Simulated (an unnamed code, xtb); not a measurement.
Stretching the Si1–H2 bond in SiH4 (SMILES [SiH4]) (multiplicity 1 held, fragments rigid). Energies count from the point at 1.480 Å.
Geometry at that point (charge 0, multiplicity 1):
```xyz
5

Si     0.0000     0.0000     0.0000
H     -0.1836    -1.1463    -0.9184
H     -0.7386     1.1725    -0.5205
H      1.4402     0.3279     0.0981
H     -0.5179    -0.3540     1.3408
```

Restricted levels (R-, RO-) in cc, def2 and unpolarised 6-31G sets keep to the state of the molecule at rest. U- levels take the lowest unrestricted solution at each point, which mixes spins at long bonds. Curves can end on different states.

Frozen-core correlation.

Programs: unnamed code (Gaussian orbitals); xtb for the GFN methods.  The GFN methods have no spin term and hold the electronic entropy of 300 K.

Problem. One of these levels gives 103.49 kcal/mol for the energy at R = 4.737 Å. Which?
(A) U-CCSD/cc-pV(D+d)Z
(B) GFN2-xTB
(C) R-HF/cc-pV(D+d)Z
(D) R-SCS-MP2/cc-pV(D+d)Z

Solution. B, GFN2-xTB. The others give 175.08 (R-HF/cc-pV(D+d)Z), 115.45 (R-SCS-MP2/cc-pV(D+d)Z), 92.15 (U-CCSD/cc-pV(D+d)Z)

Doubts at one or more of the structures used: a restricted determinant that unrestricted orbitals would lower (R-HF/cc-pV(D+d)Z, R-SCS-MP2/cc-pV(D+d)Z); a spin-contaminated determinant (U-CCSD/cc-pV(D+d)Z).

The unnamed code is a quantum-chemistry and plane-wave program.
